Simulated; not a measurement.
Input file:

```yaml
crystal:
  periodic: [false, false, false]
  atoms:
    - {symbol: P, position_ang: [0.000000, 0.000000, 0.000000]}
    - {symbol: As, position_ang: [0.000000, 0.000000, 2.372000]}
basis:
  gaussian: {orbitals: STO-3G}
magnetization: {spin_polarized: true, initial_magnetization: 0}
correlation: {method: ccsdt, electrons: valence}
scf: {lower_state_search: light}
output: {forces: true}
```

```sh
$ dft run in.yaml --threads 1 --pin off --events-out ev --progress --plain --max-ram 2393MiB
```

Log:

```
353 factors; integrals over basis functions are off by at most 3.6e-8 eV
mean field evaluation 1: about -69278.0820 eV, gradient 1.9e1 eV
mean field evaluation 2: about -69278.0883 eV, gradient 1.9e1 eV
mean field evaluation 4: about -69280.9130 eV, gradient 1.8e0 eV
mean field evaluation 8: about -69280.9470 eV, gradient 5.9e-3 eV
mean field evaluation 16: about -69280.8213 eV, gradient 2.5e0 eV
mean field evaluation 32: about -69285.1270 eV, gradient 2.3e-1 eV
mean field evaluation 64: about -69285.1449 eV, gradient 6.8e-1 eV
mean field evaluation 96: about -69279.0874 eV, gradient 8.1e-3 eV
mean field evaluation 128: about -69285.1352 eV, gradient 4.2e-3 eV
mean field evaluation 160: about -69282.3963 eV, gradient 1.5e-3 eV
...
mean field -69285.13523158 eV, -2546.1817566091 hartree, gradient 3.9e-6 eV, S^2 1.914981; 7 other end points of the search recorded, 0 dependent functions left out
determinant -69285.13523158 eV, -2546.1817566091 hartree, with singles and doubles -69286.22137121 eV, -2546.2216715042 hartree
determinant -69283.45839202 eV, -2546.1201338918 hartree, with singles and doubles -69286.39155246 eV, -2546.2279255500 hartree
determinant -69282.39633303 eV, -2546.0811039438 hartree, with singles and doubles -69282.96677568 eV, -2546.1020673246 hartree
determinant -69285.13523158 eV, -2546.1817566091 hartree, with singles and doubles -69286.47556388 eV, -2546.2310129127 hartree
determinant -69283.45839202 eV, -2546.1201338918 hartree, with singles and doubles -69287.06430655 eV, -2546.2526488069 hartree
determinant -69282.39633303 eV, -2546.0811039438 hartree, with no singles and doubles
determinant -69282.54837616 eV, -2546.0866914259 hartree, with singles and doubles -69285.77471652 eV, -2546.2052572473 hartree
determinant -69280.94655379 eV, -2546.0278255397 hartree, with singles and doubles -69286.48598890 eV, -2546.2313960251 hartree
14 core orbitals not correlated: weight in the atoms' cores, before any rotation towards them, 1.000 or more for the frozen orbitals, at most 0.000 for the correlated occupied ones
reference -69285.13523158 eV, -2546.1817566091 hartree; 10, 10 occupied and 3, 3 virtual orbitals, 353 factors
second order -0.50247860 eV of doubles, -0.00000000 eV of singles
...
cycle  18  -1.39599611 eV  change    3.8e-5 eV  update   2.2e-4
cycle  19  -1.39595643 eV  change    4.0e-5 eV  update   2.7e-5
cycle  20  -1.39593189 eV  change    2.5e-5 eV  update   2.1e-5
cycle  21  -1.39591462 eV  change    1.7e-5 eV  update   1.3e-5
cycle  22  -1.39590282 eV  change    1.2e-5 eV  update   5.5e-6
cycle  23  -1.39588818 eV  change    1.5e-5 eV  update   7.6e-6
cycle  24  -1.39588238 eV  change    5.8e-6 eV  update   1.1e-5
cycle  25  -1.39588027 eV  change    2.1e-6 eV  update   6.0e-6
cycle  26  -1.39587934 eV  change    9.3e-7 eV  update   2.3e-6
cycle  27  -1.39587898 eV  change    3.6e-7 eV  update   9.2e-7
WARN: the results are in doubt because among natural orbitals full CI differs from the method by -0.163 eV
the calculation of the forces begins
Total energy: -69286.53111056 eV, -2546.2330542154 hartree
Atom 0 at     0.000000     0.000000     0.000000 Å, force    -0.000000    -0.000000     5.000677 eV/Å
Atom 1 at     0.000000     0.000000     2.372000 Å, force     0.000000     0.000000    -5.000677 eV/Å
Dipole moment:    -0.000000     0.000000    -0.193392 e Å
In doubt: among natural orbitals full CI differs from the method by -0.163 eV
```

Forces (eV/Å):
```
P    0.000  0.000  5.001
As   0.000  0.000 -5.001
```

The T1 diagnostic is 0.071.

Ran on 1 thread of AMD EPYC 7B13, shared host: 5.5 s wall, 0.11 GiB peak host memory.
